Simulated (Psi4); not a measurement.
The Psi4 input:
```
memory 2 GB

molecule {
0 3
C     0.00386916    0.00066529    0.10150064
H     0.00046091    0.97908788   -0.31139250
H    -0.02367585   -0.98307960   -0.29761136
}

set {
  basis def2-svp
  reference uks
}

energy('pbe')
print_variables()
```

Problem. What is the computed dipole moment (PBE/def2-SVP in Psi4)?

Solution. 0.61 D

Problem. Predict the number of basis functions from PBE/def2-SVP.

Solution. 24

Problem. Predict the nuclear repulsion energy from PBE/def2-SVP.

Solution. 6.2492 Eh

Problem. Estimate the <S^2> that PBE/def2-SVP returns for this input.

Solution. 2.005

These values belong to the state on which the SCF converged, which isn't shown to be the lowest.
